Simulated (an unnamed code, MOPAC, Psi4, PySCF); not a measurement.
Dimer: C2H4 (SMILES C=C) (first 6 atoms) with C2H2 (SMILES C#C); geometry from B3LYP-D3(BJ)/def2-TZVP.
(charge 0, multiplicity 1):
```xyz
10

C     -0.3878    -0.5642    -0.4190
C      0.3435     0.5412    -0.4330
H      0.0664    -1.5477    -0.4226
H     -1.4705    -0.5308    -0.4056
H     -0.1107     1.5247    -0.4318
H      1.4262     0.5077    -0.4487
C      0.0256     0.0126     3.3421
C      0.0409     0.0209     4.5395
H      0.0131     0.0039     2.2768
H      0.0535     0.0296     5.6019
```

Interaction energies are E(AB) − E(A) − E(B) at the monomers' geometry in the complex; basis-set methods are counterpoise corrected. Rows marked so take none.

Frozen-core correlation. CBS: X⁻³ extrapolation of the correlation energy, Hartree–Fock from the larger set. Rows in 6-31G* carry no dispersion term and start afresh at each structure (6-31G* with six Cartesian d functions). The state that AM1 reach isn't checked.

Programs: the unnamed code with Gaussian orbitals; MOPAC for AM1 (differences of heats of formation); Psi4 for SAPT; PySCF for 6-31G* rows, the dispersion terms.

```csv
level,interaction energy (kcal/mol)
AM1,-0.39
r2SCAN/def2-TZVPPD,-1.16
B3LYP-D3(BJ)/def2-TZVPPD,-1.65
BHLYP-D3(BJ)/def2-TZVPPD,-1.70
M06-2X/6-31G* (no counterpoise),-2.01
SCS-MP2/aug-cc-pVDZ,-0.98
CCSD(T)/aug-cc-pVDZ,-1.16
"MP2/CBS(aug-cc-pVDZ, aug-cc-pVTZ) + ΔCCSD(T)/aug-cc-pVDZ",-1.46
SAPT0/jun-cc-pV(D+d)Z,(withheld)
```

### Question
Complete the blanks.

### Answer

- SAPT0/jun-cc-pV(D+d)Z, interaction energy (kcal/mol): -1.33
